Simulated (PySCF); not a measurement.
# C₃HN: excited-state relaxation, vibronic structure

Wanted: excited-state relaxation, vibronic structure for C₃HN (`C#CC#N`).

Programs: PySCF 2.14.0, with routines of our own; each step states its level. All values are computed. Atoms count from 0.

## 1. The starting structure

5 atoms, charge 0, multiplicity 1; geometry from: GFN2-xTB.

## 2. Optimising the geometry at BHandHLYP/6-31+G*

What the job is given:

```
{"job": {"xc": "BHandHLYP", "basis": "6-31+G*", "grid": 1, "kind": "geom"}, "charge": 0, "multiplicity": 1}
C     -1.274482    -0.173263    -0.000599
C     -0.081631    -0.011007     0.018928
C      1.271265     0.172231     0.043827
N      2.408523     0.327503     0.065446
H     -2.315053    -0.312612    -0.015927
```

Started as:

```
OMP_NUM_THREADS=1 python excited_run.py task.json out
```

The driver reads the jobs from task.json and runs them one after another.

The program printed:

```text
step   0  E = -169.47099021  max force = 0.025038
step   1  E = -169.46626466  max force = 0.020280
step   2  E = -169.46999115  max force = 0.008181
step   3  E = -169.47087968  max force = 0.005456
step   4  E = -169.47111570  max force = 0.003509
step   5  E = -169.47129871  max force = 0.001155
step   6  E = -169.47130485  max force = 0.000190
optimisation converged
```

Wall time 6.3 s (1 thread of Arm Neoverse V2, shared host); peak memory 0.33 GiB.

Along the way: (the energy doesn't fall at every step)

| step | energy from step 0 (eV) | largest force component (eV/Å) |
| --- | --- | --- |
| 0 | 0.0000 | 1.2875 |
| 1 | 0.1286 | 1.0428 |
| 2 | 0.0272 | 0.4207 |
| 3 | 0.0030 | 0.2806 |
| 4 | -0.0034 | 0.1804 |
| 5 | -0.0084 | 0.0594 |
| 6 | -0.0086 | 0.0098 |

Distances of close pairs at the start and the end, largest changes first:

| bond | before (Å) | after (Å) | change (Å) |
| --- | --- | --- | --- |
| C0–H4 | 1.050 | 1.061 | +0.011 |
| C1–C2 | 1.365 | 1.376 | +0.010 |
| C0–C1 | 1.204 | 1.197 | -0.007 |
| C2–N3 | 1.148 | 1.150 | +0.002 |

The end geometry stands in the next job.

| at the end point | value |
| --- | --- |
| point group (found at 0.08 Å tolerance) | Cinfv |
| rotational constants (GHz, main isotopes) | 4.593, 4.593 |
| dipole moment (D) | 4.05 |

## 3. Excited-state relaxation: TDA BHandHLYP/6-31+G*

What the job is given:

```
{"job": {"kind": "xopt", "state": "S1", "method": "TDA", "freq": true, "xc": "BHandHLYP", "basis": "6-31+G*", "grid": 1}, "charge": 0, "multiplicity": 1}
C     -1.277269    -0.105940    -0.063591
C     -0.087185    -0.006336     0.015419
C      1.280768     0.107576     0.107284
N      2.424503     0.203927     0.183481
H     -2.332260    -0.196576    -0.131265
```

Level: TDA BHandHLYP/6-31+G* excited-state geometry optimisation, gas phase.

The program printed:

```text
final grid: 23136 points
cycle   1  E = -169.4239063165  dE =  6.968e-01  |g| = 4.049e-01  |ddm| = 1.161e+01
cycle   2  E = -169.3713083591  dE =  5.260e-02  |g| = 6.651e-01  |ddm| = 6.166e+00
cycle   3  E = -169.4706908519  dE = -9.938e-02  |g| = 4.440e-02  |ddm| = 2.331e+00
cycle   4  E = -169.4711211717  dE = -4.303e-04  |g| = 2.682e-02  |ddm| = 3.998e-01
cycle   5  E = -169.4712863960  dE = -1.652e-04  |g| = 8.423e-03  |ddm| = 6.789e-02
cycle   6  E = -169.4713006879  dE = -1.429e-05  |g| = 3.758e-03  |ddm| = 6.143e-02
cycle   7  E = -169.4713048035  dE = -4.116e-06  |g| = 3.881e-04  |ddm| = 1.356e-02
cycle   8  E = -169.4713048441  dE = -4.055e-08  |g| = 7.601e-05  |ddm| = 2.545e-03
cycle   9  E = -169.4713048454  dE = -1.299e-09  |g| = 1.339e-05  |ddm| = 4.002e-04
cycle  10  E = -169.4713048454  dE = -4.314e-11  |g| = 1.679e-06  |ddm| = 1.413e-04
converged SCF energy = -169.4713048454

vertical S1 at the ground-state geometry: 5.3645 eV
step    E(state)/Eh    max force   excitation/eV  root
  0    -169.28322736   0.183906     5.0711      1
  1    -169.29110604   0.035207     4.0071      1
  2    -169.29383106   0.016249     4.1113      1
  3    -169.29504841   0.012830     4.0983      1
  4    -169.29771314   0.039739     3.7610      1
  5    -169.30013318   0.017031     3.7699      1
  6    -169.29315294   0.102706     3.0897      1
  7    -169.30578486   0.027300     3.2486      1
  8    -169.30674819   0.014904     3.2675      1
  9    -169.30838936   0.013985     3.1713      1
 10    -169.30923867   0.028395     2.9513      1
 11    -169.31036224   0.019884     2.8204      1
 12    -169.31125064   0.005839     2.7293      1
 13    -169.31139130   0.006872     2.6082      1
 14    -169.31147951   0.002279     2.7223      1
 15    -169.31149627   0.000443     2.7046      1
 16    -169.31149684   0.000211     2.7034      1
optimisation converged
vertical emission 2.7034 eV, adiabatic 4.3486 eV, Stokes shift 2.6611 eV, reorganisation 1.0159 (excited) and 1.6452 eV (ground)
zero-point change -0.1213 eV, 0-0 energy 4.2273 eV
frequencies of the excited state (cm-1): 183 320 514 692 915 968 1717 2184 3235
```

Run time: 92 s. Hardware: 1 thread of Arm Neoverse V2, shared host; peak memory 0.36 GiB.

In short:

| quantity | value |
| --- | --- |
| vertical absorption, S1 | 5.36 eV |
| adiabatic energy, S1 | 4.35 eV |
| vertical emission, S1 | 2.70 eV |
| Stokes shift, S1 | 2.66 eV |
| geometry moved (RMSD), S1 | 0.240 Å |

Bonds of the start that changed most:

| bond | start (Å) | end (Å) |
| --- | --- | --- |
| C0–C1 | 1.197 | 1.341 |
| C1–C2 | 1.376 | 1.349 |
| C0–H4 | 1.061 | 1.085 |
| C2–N3 | 1.150 | 1.171 |

## 4. Excited-state relaxation: UKS BHandHLYP/6-31+G*

What the job is given:

```
{"job": {"kind": "xopt", "state": "T1", "method": "UKS", "freq": true, "xc": "BHandHLYP", "basis": "6-31+G*", "grid": 1}, "charge": 0, "multiplicity": 1}
C     -1.277269    -0.105940    -0.063591
C     -0.087185    -0.006336     0.015419
C      1.280768     0.107576     0.107284
N      2.424503     0.203927     0.183481
H     -2.332260    -0.196576    -0.131265
```

Level: UKS BHandHLYP/6-31+G* excited-state geometry optimisation, gas phase.

The program printed:

```text
final grid: 23136 points
cycle   1  E = -169.4239063165  dE =  6.968e-01  |g| = 4.049e-01  |ddm| = 1.161e+01
cycle   2  E = -169.3713083591  dE =  5.260e-02  |g| = 6.651e-01  |ddm| = 6.166e+00
cycle   3  E = -169.4706908519  dE = -9.938e-02  |g| = 4.440e-02  |ddm| = 2.331e+00
cycle   4  E = -169.4711211717  dE = -4.303e-04  |g| = 2.682e-02  |ddm| = 3.998e-01
cycle   5  E = -169.4712863960  dE = -1.652e-04  |g| = 8.423e-03  |ddm| = 6.789e-02
cycle   6  E = -169.4713006879  dE = -1.429e-05  |g| = 3.758e-03  |ddm| = 6.143e-02
cycle   7  E = -169.4713048035  dE = -4.116e-06  |g| = 3.881e-04  |ddm| = 1.356e-02
cycle   8  E = -169.4713048441  dE = -4.055e-08  |g| = 7.601e-05  |ddm| = 2.545e-03
cycle   9  E = -169.4713048454  dE = -1.299e-09  |g| = 1.339e-05  |ddm| = 4.002e-04
cycle  10  E = -169.4713048454  dE = -4.314e-11  |g| = 1.679e-06  |ddm| = 1.413e-04
converged SCF energy = -169.4713048454

vertical T1 at the ground-state geometry: 4.5882 eV
step    E(state)/Eh    max force   <S^2>
  0    -169.31220931   0.217650    2.0233
  1    -169.32875424   0.016611    2.0245
  2    -169.33016325   0.015257    2.0292
  3    -169.33176362   0.014950    2.0317
  4    -169.33519236   0.021886    2.0331
  5    -169.34052819   0.022056    2.0369
  6    -169.34541958   0.016320    2.0397
  7    -169.34386236   0.028640    2.0409
  8    -169.34819367   0.008650    2.0413
  9    -169.34879935   0.008707    2.0412
 10    -169.34928054   0.008454    2.0414
 11    -169.34850058   0.016014    2.0332
 12    -169.35144481   0.007112    2.0374
 13    -169.35151041   0.003629    2.0362
 14    -169.35154866   0.001251    2.0349
 15    -169.35155405   0.001064    2.0348
 16    -169.35155925   0.000302    2.0348
optimisation converged
vertical emission 1.0679 eV, adiabatic 3.2584 eV, Stokes shift 3.5203 eV, reorganisation 1.3298 (excited) and 2.1906 eV (ground)
zero-point change -0.1024 eV, 0-0 energy 3.1560 eV
frequencies of the excited state (cm-1): 201 392 521 716 947 1035 1800 2178 3242
```

It took 74 s on 1 thread of Arm Neoverse V2, shared host; peak memory 0.36 GiB.

In short:

| quantity | value |
| --- | --- |
| vertical gap at the ground-state geometry, T1 | 4.59 eV |
| adiabatic energy, T1 | 3.26 eV |
| vertical gap at the relaxed geometry, T1 | 1.07 eV |
| difference of the two gaps, T1 | 3.52 eV |
| geometry moved (RMSD), T1 | 0.689 Å |

Bonds of the start that changed most:

| bond | start (Å) | end (Å) |
| --- | --- | --- |
| C0–C1 | 1.197 | 1.322 |
| C0–H4 | 1.061 | 1.083 |
| C2–N3 | 1.150 | 1.164 |
| C1–C2 | 1.376 | 1.370 |

## 5. Excited-state relaxation: TDA BHandHLYP/6-31+G*

What the job is given:

```
{"job": {"kind": "xopt", "state": "T1", "method": "TDA", "xc": "BHandHLYP", "basis": "6-31+G*", "grid": 1}, "charge": 0, "multiplicity": 1}
C     -1.277269    -0.105940    -0.063591
C     -0.087185    -0.006336     0.015419
C      1.280768     0.107576     0.107284
N      2.424503     0.203927     0.183481
H     -2.332260    -0.196576    -0.131265
```

With the program's defaults for keys left out, this is: TDA BHandHLYP/6-31+G* excited-state geometry optimisation, gas phase.

The program printed:

```text
final grid: 23136 points
cycle   1  E = -169.4239063165  dE =  6.968e-01  |g| = 4.049e-01  |ddm| = 1.161e+01
cycle   2  E = -169.3713083591  dE =  5.260e-02  |g| = 6.651e-01  |ddm| = 6.166e+00
cycle   3  E = -169.4706908519  dE = -9.938e-02  |g| = 4.440e-02  |ddm| = 2.331e+00
cycle   4  E = -169.4711211717  dE = -4.303e-04  |g| = 2.682e-02  |ddm| = 3.998e-01
cycle   5  E = -169.4712863960  dE = -1.652e-04  |g| = 8.423e-03  |ddm| = 6.789e-02
cycle   6  E = -169.4713006879  dE = -1.429e-05  |g| = 3.758e-03  |ddm| = 6.143e-02
cycle   7  E = -169.4713048035  dE = -4.116e-06  |g| = 3.881e-04  |ddm| = 1.356e-02
cycle   8  E = -169.4713048441  dE = -4.055e-08  |g| = 7.601e-05  |ddm| = 2.545e-03
cycle   9  E = -169.4713048454  dE = -1.299e-09  |g| = 1.339e-05  |ddm| = 4.002e-04
cycle  10  E = -169.4713048454  dE = -4.314e-11  |g| = 1.679e-06  |ddm| = 1.413e-04
converged SCF energy = -169.4713048454

vertical T1 at the ground-state geometry: 4.2373 eV
step    E(state)/Eh    max force   excitation/eV  root
  0    -169.32461406   0.180208     3.9450      1
  1    -169.33209037   0.051805     2.8053      1
  2    -169.33515806   0.016856     2.9629      1
  3    -169.33623394   0.010430     2.9570      1
  4    -169.33879230   0.076856     2.3933      1
  5    -169.34125465   0.013348     2.7049      1
  6    -169.34338252   0.007646     2.4814      1
  7    -169.34352713   0.006956     2.3134      1
  8    -169.34383478   0.004158     2.3761      1
  9    -169.34411026   0.004648     2.3437      1
 10    -169.34425524   0.004539     2.3293      1
 11    -169.33948575   0.044120     1.6239      1
 12    -169.34581704   0.023441     1.9075      1
 13    -169.34619311   0.033155     1.7736      1
 14    -169.34729256   0.012707     1.8720      1
 15    -169.34801746   0.013855     1.3174      1
 16    -169.34909148   0.007147     1.4748      1
 17    -169.34937365   0.004221     1.3417      1
 18    -169.34944844   0.001011     1.2553      1
 19    -169.34946001   0.000518     1.2517      1
 20    -169.34946672   0.000408     1.2666      1
optimisation converged
vertical emission 1.2666 eV, adiabatic 3.3154 eV, Stokes shift 2.9707 eV, reorganisation 0.9219 (excited) and 2.0487 eV (ground)
```

It took 36 s on 1 thread of Arm Neoverse V2, shared host; peak memory 0.37 GiB.

In short:

| quantity | value |
| --- | --- |
| vertical gap at the ground-state geometry, T1 | 4.24 eV |
| adiabatic energy, T1 | 3.32 eV |
| vertical gap at the relaxed geometry, T1 | 1.27 eV |
| difference of the two gaps, T1 | 2.97 eV |
| geometry moved (RMSD), T1 | 0.659 Å |

Bonds of the start that changed most:

| bond | start (Å) | end (Å) |
| --- | --- | --- |
| C0–C1 | 1.197 | 1.318 |
| C0–H4 | 1.061 | 1.082 |
| C2–N3 | 1.150 | 1.162 |
| C1–C2 | 1.376 | 1.373 |

## 6. Vibronic structure: TDA BHandHLYP/6-31+G*

What the job is given:

```
{"job": {"kind": "vib", "tda": true, "freq": true, "xc": "BHandHLYP", "basis": "6-31+G*", "grid": 1}, "charge": 0, "multiplicity": 1}
C     -1.277269    -0.105940    -0.063591
C     -0.087185    -0.006336     0.015419
C      1.280768     0.107576     0.107284
N      2.424503     0.203927     0.183481
H     -2.332260    -0.196576    -0.131265
```

With the program's defaults for keys left out, this is: TDA BHandHLYP/6-31+G* vertical-gradient vibronic structure (displaced harmonic oscillators, Condon), gas phase.

The program printed:

```text
final grid: 23136 points
cycle   1  E = -169.4239063165  dE =  6.968e-01  |g| = 4.049e-01  |ddm| = 1.161e+01
cycle   2  E = -169.3713083591  dE =  5.260e-02  |g| = 6.651e-01  |ddm| = 6.166e+00
cycle   3  E = -169.4706908519  dE = -9.938e-02  |g| = 4.440e-02  |ddm| = 2.331e+00
cycle   4  E = -169.4711211717  dE = -4.303e-04  |g| = 2.682e-02  |ddm| = 3.998e-01
cycle   5  E = -169.4712863960  dE = -1.652e-04  |g| = 8.423e-03  |ddm| = 6.789e-02
cycle   6  E = -169.4713006879  dE = -1.429e-05  |g| = 3.758e-03  |ddm| = 6.143e-02
cycle   7  E = -169.4713048035  dE = -4.116e-06  |g| = 3.881e-04  |ddm| = 1.356e-02
cycle   8  E = -169.4713048441  dE = -4.055e-08  |g| = 7.601e-05  |ddm| = 2.545e-03
cycle   9  E = -169.4713048454  dE = -1.299e-09  |g| = 1.339e-05  |ddm| = 4.002e-04
cycle  10  E = -169.4713048454  dE = -4.314e-11  |g| = 1.679e-06  |ddm| = 1.413e-04
converged SCF energy = -169.4713048454

Singlet excitations (eV, f): 5.364 (0.0000)  5.580 (0.0000)  5.580 (0.0000)  7.818 (0.0000)  8.165 (0.0000)  8.165 (0.0000)

State S1  5.3645 eV  f = 0.00000  H->L 0.44, H-1->L+1 0.44
  relaxed dipole 4.037 D, largest gradient of the excitation energy 0.2286 Eh/bohr
  mode    cm-1        S   lambda/meV  Raman
    9   2507.3    1.5163     471.3   1.000
    8   2276.3    0.4085     115.3   0.222
   10   3577.9    0.0455      20.2   0.061
  reorganisation energy 0.6071 eV, total S 1.973, 0-0 4.7574 eV
  absorption maximum 5.066 eV, width 0.938 eV

State T1  4.2373 eV  f = 0.00000  H-1->L 0.42, H->L+1 0.42
  relaxed dipole 3.953 D, largest gradient of the excitation energy 0.2265 Eh/bohr
  mode    cm-1        S   lambda/meV  Raman
    9   2507.3    1.4633     454.9   1.000
    8   2276.3    0.4237     119.6   0.239
   10   3577.9    0.0458      20.3   0.064
  reorganisation energy 0.5949 eV, total S 1.934, 0-0 3.6424 eV
  absorption maximum 3.951 eV, width 0.933 eV
```

Run time: 2.4 s. Hardware: 1 thread of Arm Neoverse V2, shared host; peak memory 0.38 GiB.

## 7. What came out

```
                                                                                                quantity                     value
                                                                                             point group                     Cinfv
                                                                    rotational constants (main isotopes)            4.59, 4.59 GHz
                                                 vertical absorption, S1 (step 3, TDA BHandHLYP/6-31+G*)                   5.36 eV
                                                    adiabatic energy, S1 (step 3, TDA BHandHLYP/6-31+G*)                   4.35 eV
                                                   vertical emission, S1 (step 3, TDA BHandHLYP/6-31+G*)                   2.70 eV
                                                        Stokes shift, S1 (step 3, TDA BHandHLYP/6-31+G*)                   2.66 eV
                           vertical gap at the ground-state geometry, T1 (step 4, UKS BHandHLYP/6-31+G*)                   4.59 eV
                                                    adiabatic energy, T1 (step 4, UKS BHandHLYP/6-31+G*)                   3.26 eV
                                vertical gap at the relaxed geometry, T1 (step 4, UKS BHandHLYP/6-31+G*)                   1.07 eV
                                          difference of the two gaps, T1 (step 4, UKS BHandHLYP/6-31+G*)                   3.52 eV
                           vertical gap at the ground-state geometry, T1 (step 5, TDA BHandHLYP/6-31+G*)                   4.24 eV
                                                    adiabatic energy, T1 (step 5, TDA BHandHLYP/6-31+G*)                   3.32 eV
                                vertical gap at the relaxed geometry, T1 (step 5, TDA BHandHLYP/6-31+G*)                   1.27 eV
                                          difference of the two gaps, T1 (step 5, TDA BHandHLYP/6-31+G*)                   2.97 eV
S1: vertical, reorganisation, 0-0, total S (step 6, TDA BHandHLYP/6-31+G*, modes from BHandHLYP/6-31+G*)  5.36, 0.61, 4.76 eV; 2.0
T1: vertical, reorganisation, 0-0, total S (step 6, TDA BHandHLYP/6-31+G*, modes from BHandHLYP/6-31+G*)  4.24, 0.59, 3.64 eV; 1.9
```

What this shows: Over 6 steps the energy fell by 0.009 eV; of the close pairs, C0–H4 changed most, 1.050 to 1.061 Å. In step 3 (excited-state relaxation), among the bonds C0–C1 changes most, from 1.197 to 1.341 Å. In steps 4, 5 the harmonic model is doubtful. In step 4 (excited-state relaxation), among the bonds C0–C1 changes most, from 1.197 to 1.322 Å. The atoms move far more than that, so angles or torsions carry the main change. Where no frequencies were run, the relaxed excited state may be a saddle. In step 5 (excited-state relaxation), among the bonds C0–C1 changes most, from 1.197 to 1.318 Å. The vibronic model keeps the ground-state modes and shifts them along the gradient alone, so it can miss much of the relaxation that a full optimisation finds. ΔSCF (UKS) and response values aren't on one footing and may follow different states, so their differences aren't method errors alone, and singlets and triplets from the two don't rank.
